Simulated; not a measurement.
**BHO (singlet): inputs that go wrong at distance B1–O2 = 2.806 Å**

4 inputs are run for BHO (singlet) as typed; the log has to tell whether the result can be used and what must change.

Program: an electronic-structure code, Gaussian basis. Level of theory: the settings change from run to run. These are calculated values, not measurements.

24 further runs of the same task are left out: 8 for a known fault of the program, 13 that didn't finish, 3 set aside as unsound or not needed. Runs told in other sessions of the task aren't counted.

### 1 The geometry

The geometry derives from a PBE0/def2-TZVP stationary point (not a proven minimum). One bond is set to the value named and the two fragments are kept rigid.

3 atoms, charge 0, spin multiplicity 1.

Atoms are counted from 1 here; the program's logs count them from 0.

Bond lengths: O2–H3 0.952 Å.

### 2 Input 1

File in.yaml:

```yaml
crystal:
  periodic: [false, false, false]
  atoms:
    - {symbol: B, position_ang: [0.000000, 0.000000, 2.188078]}
    - {symbol: O, position_ang: [0.000000, 0.000000, -0.617922]}
    - {symbol: H, position_ang: [0.000000, 0.000000, -1.570157]}
basis:
  gaussian: {orbitals: cc-pVDZ}
hamiltonian: {xc: r2scan}
correlation: {active_space: {window: {electrons: 2, orbitals: 2}}}
```

On the command line:

```
> dft run in.yaml --threads 1 --pin off --events-out ev --progress --plain --max-ram 2393MiB
```

What it wrote:

```text
Error: invalid value for `correlation.active_space`: it starts from restricted Hartree–Fock orbitals; set hamiltonian.xc: hf without magnetization.spin_polarized
```

Wall time 0.03 s (1 thread of Intel Xeon at 2.60GHz, shared host).

Diagnosis: The run was refused. An active space is asked on a functional's orbitals. To mend it, start from Hartree-Fock.

### 3 Input 2

File in.yaml:

```yaml
crystal:
  periodic: [false, false, false]
  atoms:
    - {symbol: B, position_ang: [0.000000, 0.000000, 2.188078]}
    - {symbol: O, position_ang: [0.000000, 0.000000, -0.617922]}
    - {symbol: H, position_ang: [0.000000, 0.000000, -1.570157]}
basis:
  gaussian: {orbitals: 6-31G}
correlation: {method: sc_nevpt2, electrons: valence, active_space: {window: {electrons: 2, orbitals: 2}, states: [{multiplicity: 1, weights: [0]}]}}
```

Same command.

What it wrote:

```text
Error: set 0 asks for 1 states and needs as many positive weights; it has [0.0]
```

Run time: 0.03 s. Hardware: 1 thread of Intel Xeon at 2.60GHz, shared host.

Diagnosis: The run was refused. The list of states asked for (weights, spin or count) can't be met. To mend it, mend what the message names.

### 4 Input 3

File in.yaml:

```yaml
crystal:
  periodic: [false, false, false]
  atoms:
    - {symbol: B, position_ang: [0.000000, 0.000000, 2.188078]}
    - {symbol: O, position_ang: [0.000000, 0.000000, -0.617922]}
    - {symbol: H, position_ang: [0.000000, 0.000000, -1.570157]}
basis:
  gaussian: {orbitals: 6-31G}
correlation: {method: sc_nevpt2, electrons: outside_noble_gas, active_space: {window: {electrons: 2, orbitals: 2}, places: [1, 2]}}
accuracy: high
scf: {omitted_lower_state_checks: [cluster_reference]}
```

The command is unchanged.

What it wrote:

```text
Error: invalid value for `correlation.active_space`: name one of window, places and ras
```

Wall time 0.03 s (1 thread of Intel Xeon at 2.60GHz, shared host).

Diagnosis: The run was refused. The active space is defined twice. To mend it, keep one definition.

### 5 Input 4

File in.yaml:

```yaml
crystal:
  periodic: [false, false, false]
  atoms:
    - {symbol: B, position_ang: [0.000000, 0.000000, 2.188078]}
    - {symbol: O, position_ang: [0.000000, 0.000000, -0.617922]}
    - {symbol: H, position_ang: [0.000000, 0.000000, -1.570157]}
basis:
  gaussian: {orbitals: 6-31G}
hamiltonian: {xc: pbe}
correlation: {method: fic_mrcisd_q, electrons: outside_noble_gas, active_space: {window: {electrons: 2, orbitals: 2}}}
```

The command is unchanged.

What it wrote:

```text
Error: invalid value for `correlation.active_space`: it starts from restricted Hartree–Fock orbitals; set hamiltonian.xc: hf without magnetization.spin_polarized
```

It took 0.03 s on 1 thread of Intel Xeon at 2.60GHz, shared host.

What is wrong: The run was refused. An active space is asked on a functional's orbitals. Fix: start from Hartree-Fock.

### 6 Summary

| input | level | ended | cause | time |
| --- | --- | --- | --- | --- |
| 1 | CASSCF(2,2)/cc-pVDZ | refused | an active space is asked on a functional's orbitals | 0.03 s |
| 2 | NEVPT2(2,2)/6-31G | refused | the list of states asked for (weights, spin or count) can't be met | 0.03 s |
| 3 | NEVPT2(2,2)/6-31G | refused | the active space is defined twice | 0.03 s |
| 4 | MRCISD+Q(2,2)/6-31G | refused | an active space is asked on a functional's orbitals | 0.03 s |

4 refused.
